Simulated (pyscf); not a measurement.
Hydrogen abstraction: `[CH3][InH2]` + `[CH3]` [doublet] → `[CH2][InH2]` [doublet] + `[CH4]`

Gas phase, doublet surface, charge 0. Bonds broken: C1–H3. Bonds formed: H3–C8. Optimised with ωB97X-D3(BJ)/def2-SVP in PySCF.

Transition state (Å):

```xyz
11

C     -0.8437    -0.6329     0.4823
In     0.9884     0.3429     1.0016
H     -1.5622     0.2479    -0.1605
H     -1.4996    -0.9123     1.3200
H     -0.7669    -1.4545    -0.2451
H      1.1117     1.2055     2.4980
H      2.3167     0.3306    -0.1092
C     -2.4106     1.1012    -0.8594
H     -1.8891     1.2899    -1.8063
H     -3.3490     0.5458    -0.9752
H     -2.4986     1.9864    -0.2167
```

One imaginary mode, 1755i cm⁻¹; descent along it reached the two sides named, in the forms told below.

```json
[
 {"bond": "C1–H3", "change": "breaks", "reactant side (Å)": "1.102", "saddle": "1.306", "product side": "3.1"},
 {"bond": "H3–C8", "change": "forms", "reactant side (Å)": "3.2", "saddle": "1.392", "product side": "1.101"}
]
```

Electronic energies relative to the separated reactants (kcal/mol):

```tsv
level	barrier	reaction energy	reverse barrier
ωB97X-D3(BJ)/def2-TZVP	12.2	-6.5	18.7
PBE/def2-TZVP	6.5	-6.2	12.7
r²SCAN/def2-TZVP	10.0	-5.7	15.7
B3LYP-D3(BJ)/def2-TZVP	10.0	-6.2	16.2
PBE0-D3(BJ)/def2-TZVP	9.5	-5.8	15.3
M06-2X/def2-TZVP	12.9	-6.4	19.3
ωB97M-D3(BJ)/def2-TZVP	13.4	-6.1	19.5
HF/def2-TZVP	28.1	-6.2	34.2
```

With ωB97M-D3(BJ)/def2-TZVP energies and thermal terms (ideal gas, RRHO with modes under 100 cm⁻¹ raised to 100, one conformer), in kcal/mol:

| T (K) | ΔH‡ | ΔH |
|---|---|---|
| 298 | 12.2 | -5.0 |
| 600 | 12.4 | -5.3 |
| 900 | 13.2 | -5.6 |
| 1200 | 14.0 | -5.7 |

On the reactant side the descent ends in a complex (not fully relaxed), 7.6 kcal/mol under the separated species and 19.9 kcal/mol under the saddle at ωB97X-D3(BJ)/def2-TZVP. •H₂C–InH₂ lies 31.4 kcal/mol over its isomer [H₃C–InH]• (electronic energy, ωB97M-D3(BJ)/def2-TZVP). This is the saddle that the search found; another between the same sides may lie lower. The angle at the transferred H is 175°. Elements past Kr carry the def2 core potentials, without spin-orbit coupling.
